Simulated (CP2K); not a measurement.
# C4H4S (SMILES c1ccsc1) at GFN1-xTB

Aim: the energy difference between two shapes of C4H4S at GFN1-xTB, from 2 runs. 

The calculation is run with CP2K 2026.2.

2 further runs of the same task are left out: 2 set aside as unsound or not needed.

## (1) The molecule

The species is C4H4S (9 atoms), meant as a singlet with charge 0. As SMILES, `c1ccsc1`. The shape is that of a GFN2-xTB optimisation.

Bond lengths: C1–C2 1.414 Å, C2–C3 1.356 Å, C3–S4 1.719 Å, C1–C5 1.356 Å, S4–C5 1.720 Å, C1–H6 1.075 Å, C2–H7 1.075 Å, C3–H8 1.072 Å, C5–H9 1.072 Å. Some angles: C1–C2–C3 112.5°, C2–C1–C5 112.5°, C2–C3–S4 112.0°, C3–S4–C5 91.0°, C1–C5–S4 112.0°, C1–C2–H7 123.7°, C3–C2–H7 123.8°, C2–C1–H6 123.8°, C5–C1–H6 123.7°, C2–C3–H8 128.7°.

## (2) Energy and forces at GFN1-xTB

job.inp

```
&FORCE_EVAL
 METHOD Quickstep
 &DFT
  # Quickstep
  &QS
   METHOD XTB
   EPS_DEFAULT 1.0E-10
   &XTB
    GFN_TYPE TBLITE
    &TBLITE
     METHOD GFN1
    &END TBLITE
    CHECK_ATOMIC_CHARGES F
   &END XTB
  &END QS
  # no periodic images
  &POISSON
   PERIODIC NONE
   POISSON_SOLVER ANALYTIC
  &END POISSON
  &SCF
   SCF_GUESS ATOMIC
   EPS_SCF 1.0E-06
   MAX_SCF 150
   ADDED_MOS 4
   &DIAGONALIZATION
    ALGORITHM STANDARD
   &END DIAGONALIZATION
   &MIXING
    METHOD DIRECT_P_MIXING
    ALPHA 0.4
   &END MIXING
   &SMEAR ON
    METHOD FERMI_DIRAC
    ELECTRONIC_TEMPERATURE [K] 300
   &END SMEAR
  &END SCF
  # extra output
  &PRINT
   &MOMENTS
    PERIODIC F
    REFERENCE COM
    MAX_MOMENT 1
   &END MOMENTS
   &MO ON
    ENERGIES T
    OCCUPATION_NUMBERS T
    NDIGITS 6
    &EACH
     QS_SCF 0
    &END EACH
    ADD_LAST NUMERIC
   &END MO
   &HIRSHFELD OFF
   &END HIRSHFELD
  &END PRINT
 &END DFT
 # atoms, cell and kinds
 &SUBSYS
  # vacuum box
  &CELL
   ABC 20 20.3 16.4
   PERIODIC NONE
  &END CELL
  &COORD
   UNIT bohr
   C      0.3537945     1.8429932     0.0234326
   C      1.8277242    -0.3796271     0.1983457
   C      0.4097115    -2.5098398     0.0649121
   S     -2.7528018    -1.8480955    -0.2793582
   C     -2.1455572     1.3439921    -0.2427164
   H      1.1279397     3.7204739     0.0922942
   H      3.8481249    -0.3782665     0.4155319
   H      1.0156900    -4.4404029     0.1462081
   H     -3.6846258     2.6487535    -0.4186688
  &END COORD
  &TOPOLOGY
   &CENTER_COORDINATES
   &END CENTER_COORDINATES
  &END TOPOLOGY
 &END SUBSYS
 # extra output
 &PRINT
  &FORCES ON
  &END FORCES
 &END PRINT
&END FORCE_EVAL

&GLOBAL
 PROJECT_NAME job
 RUN_TYPE ENERGY_FORCE
 PRINT_LEVEL MEDIUM
&END GLOBAL
```

Command:

```sh
$ OMP_NUM_THREADS=1 cp2k.psmp job.inp > job.out
```

What it wrote:

```text
CP2K| version string:                                       CP2K version 2026.2
[...]
 GLOBAL| Method name                                                        CP2K
[...]
 GLOBAL| Run type                                                   ENERGY_FORCE
[...]
                             - Atoms:                                          9
[...]
                             - Spherical basis functions:                     33
[...]
 Number of electrons:                                                         26
[...]
  *** SCF run converged in     9 steps ***
[...]
  Fermi energy:                                                -0.29406888886049
[...]
 TB_DIPOLE| Moment [Debye]         -0.00126421      -0.00106621      -0.00011607
 TB_DIPOLE| Derivative [a.u.]       0.00000000       0.00000000       0.00000000
[...]
 ENERGY| Total FORCE_EVAL ( QS ) energy [hartree]            -14.279571928280157
 FORCES| Atomic forces [hartree/bohr]
 FORCES|   Atom     x               y               z               |f|
 FORCES|      1 -1.08205002E-03  2.48517130E-03 -2.65445794E-04   2.72348492E-03
 FORCES|      2  1.91327210E-03 -1.75143344E-03  3.54353291E-04   2.61795636E-03
 FORCES|      3 -6.12874555E-03  1.65981230E-03 -6.90907485E-04   6.38700651E-03
 FORCES|      4 -4.67587667E-04 -2.48926773E-04 -1.21396641E-04   5.43451846E-04
 FORCES|      5 -9.36662898E-04 -6.37510746E-03  8.10572902E-05   6.44405950E-03
 FORCES|      6  2.22125638E-03  3.56679195E-03  1.77564159E-04   4.20565260E-03
 FORCES|      7  4.10644030E-03  5.48098729E-04  4.25392313E-04   4.16463957E-03
 FORCES|      8  2.44378303E-03 -3.35801417E-03  2.82190632E-04   4.16268738E-03
 FORCES|      9 -2.06970567E-03  3.47360756E-03 -2.42807764E-04   4.05075137E-03
 FORCES| Sum     8.37004077E-17 -7.02563008E-17 -2.98155597E-19
 FORCES| Total atomic force                                       1.09278520E-16
[...]
```

Wall time 0.47 s (1 thread of Arm Neoverse N1, shared host); peak memory 0.14 GiB.

## (3) The distorted shape, same level

mol.inp

```
&GLOBAL
    PROJECT mol
    RUN_TYPE ENERGY_FORCE
    PRINT_LEVEL MEDIUM
&END GLOBAL

&FORCE_EVAL
    METHOD Quickstep
    &DFT
        &QS
            METHOD XTB
            EPS_DEFAULT 1.0E-10
            &XTB
                GFN_TYPE TBLITE
                &TBLITE
                    METHOD GFN1
                &END TBLITE
                CHECK_ATOMIC_CHARGES F
            &END XTB
        &END QS
        &POISSON
            PERIODIC NONE
            POISSON_SOLVER ANALYTIC
        &END POISSON
        &SCF
            SCF_GUESS ATOMIC
            EPS_SCF 1.0E-06
            MAX_SCF 150
            ADDED_MOS 4
            &DIAGONALIZATION
                ALGORITHM STANDARD
            &END DIAGONALIZATION
            &MIXING
                METHOD DIRECT_P_MIXING
                ALPHA 0.4
            &END MIXING
            &SMEAR ON
                METHOD FERMI_DIRAC
                ELECTRONIC_TEMPERATURE [K] 300
            &END SMEAR
        &END SCF
        &PRINT
            &MOMENTS
                PERIODIC F
                REFERENCE COM
                MAX_MOMENT 1
            &END MOMENTS
            &MO ON
                ENERGIES T
                OCCUPATION_NUMBERS T
                NDIGITS 6
                &EACH
                    QS_SCF 0
                &END EACH
                ADD_LAST NUMERIC
            &END MO
            &HIRSHFELD OFF
            &END HIRSHFELD
        &END PRINT
    &END DFT
    &SUBSYS
        &CELL
            ABC 20 20.3 16.4
            PERIODIC NONE
        &END CELL
        &COORD
            UNIT bohr
            C      0.3537945     1.8429932     0.0234326
            C      1.8277242    -0.3796271     0.1983457
            C      0.4097115    -2.5098398     0.0649121
            S     -3.1171373    -3.7632875    -0.3013433
            C     -2.1455572     1.3439921    -0.2427164
            H      1.1279397     3.7204739     0.0922942
            H      3.8481249    -0.3782665     0.4155319
            H      1.0156900    -4.4404029     0.1462081
            H     -3.6846258     2.6487535    -0.4186688
        &END COORD
        &TOPOLOGY
            &CENTER_COORDINATES
            &END CENTER_COORDINATES
        &END TOPOLOGY
    &END SUBSYS
    &PRINT
        &FORCES ON
        &END FORCES
    &END PRINT
&END FORCE_EVAL
```

Command:

```sh
$ OMP_NUM_THREADS=1 cp2k.psmp -i mol.inp -o mol.out
```

What it wrote:

```text
CP2K| version string:                                       CP2K version 2026.2
[...]
 GLOBAL| Method name                                                        CP2K
[...]
 GLOBAL| Run type                                                   ENERGY_FORCE
[...]
                             - Atoms:                                          9
[...]
                             - Spherical basis functions:                     33
[...]
 Number of electrons:                                                         26
[...]
  *** SCF run converged in    20 steps ***
[...]
  Fermi energy:                                                -0.37825683254601
[...]
 TB_DIPOLE| Moment [Debye]          1.10864452       1.44940351       0.10670183
 TB_DIPOLE| Derivative [a.u.]       0.00000000       0.00000000       0.00000000
[...]
 ENERGY| Total FORCE_EVAL ( QS ) energy [hartree]            -14.073421747958722
 FORCES| Atomic forces [hartree/bohr]
 FORCES|   Atom     x               y               z               |f|
 FORCES|      1 -6.25550793E-02 -1.02843023E-02 -6.75170748E-03   6.37533558E-02
 FORCES|      2 -2.00083563E-02 -3.72097138E-02 -1.72331729E-03   4.22831757E-02
 FORCES|      3 -3.24651572E-02 -5.61108082E-02 -2.98721400E-03   6.48947816E-02
 FORCES|      4  6.99044033E-02  1.04124882E-01  6.55101262E-03   1.25584762E-01
 FORCES|      5  1.78059067E-02  5.30804466E-03  1.97455744E-03   1.86848743E-02
 FORCES|      6  7.26181707E-04  4.70387938E-03  3.14395965E-05   4.75970687E-03
 FORCES|      7  3.33172084E-03 -2.50877257E-03  3.62767088E-04   4.18639505E-03
 FORCES|      8  3.02158425E-02 -2.36564003E-03  3.23560890E-03   3.04805275E-02
 FORCES|      9 -6.95546222E-03 -5.65756926E-03 -6.93146884E-04   8.99260792E-03
 FORCES| Sum     1.30971622E-16 -7.19910243E-17  2.82976767E-17
 FORCES| Total atomic force                                       1.52108619E-16
[...]
```

It took 0.48 s on 1 thread of Arm Neoverse N1, shared host; peak memory 0.14 GiB.

## (4) Summary of results

Level: GFN1-xTB.

```
                                                  quantity         value
                                 first shape: total energy  -14.27957 Eh
    first shape: dipole moment (from atomic charges alone)        0.00 D
                                  first shape: HOMO energy     -11.30 eV
                                  first shape: LUMO energy      -7.11 eV
                                first shape: HOMO–LUMO gap       4.19 eV
                     first shape: largest force on an atom    0.331 eV/Å
                             distorted shape: total energy  -14.07342 Eh
distorted shape: dipole moment (from atomic charges alone)        1.83 D
                              distorted shape: HOMO energy     -10.77 eV
                              distorted shape: LUMO energy      -9.81 eV
                            distorted shape: HOMO–LUMO gap       0.96 eV
                 distorted shape: largest force on an atom    6.458 eV/Å
                    energy change with the atoms displaced      5.610 eV
```

What this shows: With the atoms displaced the energy rises by 5.61 eV (541 kJ/mol). The first shape isn't relaxed at this level, so the change isn't measured from a minimum. The largest force (first shape) is 0.33 eV/Å: the shape isn't a stationary point for this species at this level. The dipole (distorted shape) comes from point charges on the atoms alone, without atomic dipoles, so it is partial.
